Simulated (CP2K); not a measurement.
# AlSiH4O (SMILES [AlH][O][SiH3]) at GFN1-xTB

Aim: the vertical ionisation energy of AlSiH4O at GFN1-xTB, from 2 runs. 

The results are computed with CP2K 2026.2.

2 further runs of the same task are left out: 1 that didn't finish, 1 set aside as unsound or not needed.

## (1) The system as given

AlSiH4O: 7 atoms, total charge 0, spin state doublet. As SMILES, `[AlH][O][SiH3]`. Geometry: relaxed at PBE0-D4/def2-TZVP. This is one conformer, not always the lowest.

Bond lengths: Al1–O2 1.689 Å, O2–Si3 1.627 Å, Al1–H4 1.609 Å, Si3–H5 1.487 Å, Si3–H6 1.487 Å, Si3–H7 1.488 Å. Angles: Al1–O2–Si3 169.6°, O2–Al1–H4 116.0°, O2–Si3–H5 110.0°, O2–Si3–H6 110.2°, O2–Si3–H7 110.3°, H5–Si3–H6 108.8°, H5–Si3–H7 108.7°, H6–Si3–H7 108.8°.

## (2) A single-point energy at GFN1-xTB

Input file run.inp:

```
&GLOBAL
  PROJECT_NAME run
  RUN_TYPE ENERGY
  PRINT_LEVEL MEDIUM
&END
&FORCE_EVAL
  METHOD QS
  &DFT
    MULTIPLICITY 2
    LSD T
    &QS
      METHOD XTB
      EPS_DEFAULT 1.0E-10
      &XTB
        GFN_TYPE 1
        CHECK_ATOMIC_CHARGES F
      &END
    &END
    # cluster boundary conditions
    &POISSON
      PERIODIC NONE
      POISSON_SOLVER ANALYTIC
    &END
    &SCF
      SCF_GUESS ATOMIC
      EPS_SCF 1.0E-06
      MAX_SCF 100
      ADDED_MOS 2
      &DIAGONALIZATION
        ALGORITHM STANDARD
      &END
      &MIXING
        METHOD BROYDEN_MIXING
        ALPHA 0.3
        NBUFFER 8
      &END
      &SMEAR ON
        METHOD FERMI_DIRAC
        ELECTRONIC_TEMPERATURE [K] 300
        FIXED_MAGNETIC_MOMENT 1.0
      &END
    &END
    # extra output
    &PRINT
      &MOMENTS
        PERIODIC F
        REFERENCE COM
        MAX_MOMENT 1
      &END
      &MO ON
        ENERGIES T
        OCCUPATION_NUMBERS T
        NDIGITS 6
        &EACH
          QS_SCF 0
        &END
        ADD_LAST NUMERIC
      &END
      &HIRSHFELD OFF
      &END
    &END
  &END
  &SUBSYS
    # box in angstrom
    &CELL
      ABC 20.6 19 19
      PERIODIC NONE
    &END
    &COORD
      Al    -1.643700    -1.503700    -0.201100
      O     -0.403000    -0.368600    -0.047300
      Si     0.870900     0.567400     0.335800
      H     -2.580100    -1.352800    -1.500200
      H      1.204400     1.463600    -0.802700
      H      0.554900     1.401200     1.526200
      H      2.057800    -0.275200     0.643500
    &END
    &TOPOLOGY
      &CENTER_COORDINATES
      &END
    &END
  &END
&END
```

Started as:

```sh
$ OMP_NUM_THREADS=1 cp2k.psmp -i run.inp > run.out 2>&1
```

What it wrote:

```text
CP2K| version string:                                       CP2K version 2026.2
[...]
 GLOBAL| Method name                                                        CP2K
[...]
 GLOBAL| Run type                                                         ENERGY
[...]
                             - Atoms:                                          7
[...]
                             - Spherical basis functions:                     30
[...]
 Number of electrons:                                                          9
[...]
     1 NoMix/Diag. 0.30E+00    0.0     0.52196542        -9.9485754449 -9.95E+00
[...]
    52 Broy./Diag. 0.30E+00    0.0     0.00000037       -10.0939750776  1.80E-05
  *** SCF run converged in    52 steps ***
[...]
  Fermi energy:                                                -0.29050695248025
[...]
 TB_DIPOLE| Moment [Debye]         -1.06902513      -1.53062732       0.50280998
 TB_DIPOLE| Derivative [a.u.]       0.00000000       0.00000000       0.00000000
[...]
 ENERGY| Total FORCE_EVAL ( QS ) energy [hartree]            -10.093975077648700
[...]
```

It took 0.34 s on 1 thread of Arm Neoverse V2, shared host.

## (3) The singlet cation

Input file gas.inp:

```
&GLOBAL
  PROJECT_NAME gas
  RUN_TYPE ENERGY
  PRINT_LEVEL MEDIUM
&END GLOBAL

&FORCE_EVAL
  METHOD QUICKSTEP
  &DFT
    CHARGE 1
    MULTIPLICITY 1
    &QS
      METHOD XTB
      EPS_DEFAULT 1.0E-10
      &XTB
        GFN_TYPE 1
        CHECK_ATOMIC_CHARGES F
      &END XTB
    &END QS
    &POISSON
      PERIODIC NONE
      POISSON_SOLVER ANALYTIC
    &END POISSON
    &SCF
      SCF_GUESS ATOMIC
      EPS_SCF 1.0E-06
      MAX_SCF 100
      ADDED_MOS 2
      &DIAGONALIZATION
        ALGORITHM STANDARD
      &END DIAGONALIZATION
      &MIXING
        METHOD BROYDEN_MIXING
        ALPHA 0.3
        NBUFFER 8
      &END MIXING
      &SMEAR ON
        METHOD FERMI_DIRAC
        ELECTRONIC_TEMPERATURE [K] 300
      &END SMEAR
    &END SCF
    &PRINT
      &MOMENTS
        PERIODIC F
        REFERENCE COM
        MAX_MOMENT 1
      &END MOMENTS
      &MO ON
        ENERGIES T
        OCCUPATION_NUMBERS T
        NDIGITS 6
        &EACH
          QS_SCF 0
        &END EACH
        ADD_LAST NUMERIC
      &END MO
      &HIRSHFELD OFF
      &END HIRSHFELD
    &END PRINT
  &END DFT
  &SUBSYS
    &CELL
      ABC [angstrom] 20.6 19 19
      PERIODIC NONE
    &END CELL
    &COORD
      Al    -1.643700    -1.503700    -0.201100
      O     -0.403000    -0.368600    -0.047300
      Si     0.870900     0.567400     0.335800
      H     -2.580100    -1.352800    -1.500200
      H      1.204400     1.463600    -0.802700
      H      0.554900     1.401200     1.526200
      H      2.057800    -0.275200     0.643500
    &END COORD
    &TOPOLOGY
      &CENTER_COORDINATES
      &END CENTER_COORDINATES
    &END TOPOLOGY
  &END SUBSYS
&END FORCE_EVAL
```

Started as:

```sh
$ OMP_NUM_THREADS=1 cp2k.psmp -i gas.inp -o gas.out
```

What it wrote:

```text
CP2K| version string:                                       CP2K version 2026.2
[...]
 GLOBAL| Method name                                                        CP2K
[...]
 GLOBAL| Run type                                                         ENERGY
[...]
                             - Atoms:                                          7
[...]
                             - Spherical basis functions:                     30
[...]
 Number of electrons:                                                         16
[...]
     1 NoMix/Diag. 0.30E+00    0.0     1.39353548        -9.3988367719 -9.40E+00
[...]
    74 Broy./Diag. 0.30E+00    0.0     0.00000059        -9.6212843657  2.24E-06
  *** SCF run converged in    74 steps ***
[...]
  Fermi energy:                                                -0.59825603438889
[...]
 TB_DIPOLE| Moment [Debye]         -3.52035949      -2.61077125      -1.35075890
 TB_DIPOLE| Derivative [a.u.]       0.00000000       0.00000000       0.00000000
[...]
 ENERGY| Total FORCE_EVAL ( QS ) energy [hartree]             -9.621284365726586
[...]
```

Wall time 0.32 s (1 thread of Arm Neoverse V2, shared host).

## (4) Results

Level: GFN1-xTB.

| quantity | value |
| --- | --- |
| doublet AlSiH4O: total energy | -10.09398 Eh |
| doublet AlSiH4O: dipole moment (from atomic charges alone) | 1.93 D |
| doublet AlSiH4O: HOMO energy (highest over α and β) | -9.58 eV |
| doublet AlSiH4O: LUMO energy (lowest over α and β) | -9.58 eV |
| doublet AlSiH4O: dispersion energy | -4.69 kJ/mol |
| singlet cation: total energy | -9.62128 Eh |
| singlet cation: HOMO energy | -16.53 eV |
| singlet cation: LUMO energy | -16.03 eV |
| singlet cation: HOMO–LUMO gap | 0.50 eV |
| singlet cation: dispersion energy | -4.69 kJ/mol |
| vertical ionisation energy (to the singlet cation) | 12.863 eV |

**Reading.** Removing an electron at fixed nuclei costs 12.86 eV (297 kcal/mol). Only the singlet of the ionised species was computed; a triplet could lie lower. xTB total energies overstate such differences by several eV unless an empirical shift is taken off; none is applied here. The dipole (doublet AlSiH4O) comes from point charges on the atoms alone, without atomic dipoles, so it is partial.
